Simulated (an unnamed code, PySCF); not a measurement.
System: sum formula BH₃S₃ (charge 0, singlet). SMILES: SB(S)S
Coordinates optimised at B3LYP-D3(BJ)/def2-TZVP (unnamed code):
```xyz
7

S      1.3678    -1.1528    -0.2197
B     -0.0061     0.0105    -0.0032
S     -1.2405    -0.3290     1.2730
S      0.0074     1.4315    -1.1243
H      1.0136    -2.0175     0.7458
H     -2.0310     0.7403     1.0851
H     -1.1078     2.0304    -0.6788
```


Quantity: enthalpy of formation at 298 K (from the atomisation energy, B3LYP-D3(BJ)/def2-TZVP harmonic zero-point and thermal terms from PySCF, and the atoms' enthalpies of formation in the G2/97 table, which holds older values for B and Si; no spin-orbit terms, and no core term in the frozen-core levels), in eV. Cores are frozen in the correlated levels unless marked. Open shells are spin-unrestricted. No spin-orbit coupling. Non-relativistic. The coupled-cluster limit lacks core correlation, which all-electron functionals hold. Basis-set limits of correlation are two-point, X^-3; Hartree-Fock from the larger set (for Q and 5 zeta extrapolated as (X+1)exp(-9√X)).

```json
[
 {"level": "PBE0-D4/def2-TZVP", "program": "unnamed code + dftd4", "enthalpy of formation at 298 K (eV)": "-1.87"},
 {"level": "PBE-QIDH/def2-TZVPD", "program": "unnamed code", "enthalpy of formation at 298 K (eV)": "-1.54"},
 {"level": "RPA@PBE/cc-pV(T+d)Z", "program": "unnamed code", "enthalpy of formation at 298 K (eV)": "0.24"},
 {"level": "MP2/aug-cc-pV(Q+d)Z", "program": "unnamed code", "enthalpy of formation at 298 K (eV)": "-1.89"},
 {"level": "MP2/cc-pV(Q+d)Z", "program": "unnamed code", "enthalpy of formation at 298 K (eV)": "-1.81"},
 {"level": "MP2/cc-pV(5+d)Z", "program": "unnamed code", "enthalpy of formation at 298 K (eV)": "-2.00"},
 {"level": "MP2/CBS(aug-cc-pV(T+d)Z,aug-cc-pV(Q+d)Z)", "program": "unnamed code", "enthalpy of formation at 298 K (eV)": "-2.15"}
]
```

Question: Predict the CCSD(T)/CBS(cc-pV(Q+d)Z,cc-pV(5+d)Z) result (unnamed code).

Answer: -1.64 eV, so MP2/CBS(aug-cc-pV(T+d)Z,aug-cc-pV(Q+d)Z) differs from it by -0.51 eV.
